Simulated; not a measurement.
Input for the program: U-CCSD(T)/cc-pV(T+d)Z on PH3 (SMILES P), a point of a bond scan (R = 1.277 Å). Files ending in .json are basis or fitting sets from the Basis Set Exchange.

Input:
```yaml
crystal:
  periodic: [false, false, false]
  atoms:
    - {symbol: P, position_ang: [-0.00103210, 0.00010287, 0.12823017]}
    - {symbol: H, position_ang: [-0.43292498, 0.97910140, -0.56851968]}
    - {symbol: H, position_ang: [1.19074613, -0.12373938, -0.63150938]}
    - {symbol: H, position_ang: [-0.69435148, -0.96568273, -0.64600679]}
basis:
  gaussian:
    orbitals: cc-pV_T+d_Z.json
correlation: {method: ccsd_t, electrons: outside_noble_gas}
scf: {omitted_lower_state_checks: [cluster_reference]}
magnetization: {spin_polarized: true, initial_magnetization: 0}
```

The head of its log:

```
WARN dft: RAYON_NUM_THREADS=2 ignored (pool sized by the plan → 2); use --threads N
Functional definition: HF
these checks for a lower state are left out or cut short: cluster_reference
integrals: 0.09 GiB planned
456 factors; integrals over basis functions are off by at most 7.2e-4 eV
mean field: 0.13 GiB planned
mean field evaluation 1: about -9318.7649 eV, gradient 7.1e0 eV
mean field evaluation 2: about -9318.7699 eV, gradient 7.1e0 eV
mean field evaluation 4: about -9319.3825 eV, gradient 7.3e-1 eV
mean field evaluation 8: about -9319.3898 eV, gradient 1.3e-3 eV
mean field -9319.38979107 eV, -342.4812579125 hartree, gradient 1.0e-6 eV, S^2 0.000000; 0 other end points of the search recorded, 0 dependent functions left out
5 core orbitals not correlated
reference -9319.38979107 eV, -342.4812579125 hartree; 4, 4 occupied and 72, 72 virtual orbitals, 456 factors
```

Problem. What total energy does the run end on?

Solution. -342.6858 hartree (reference determinant -342.4813, T1 diagnostic 0.013).
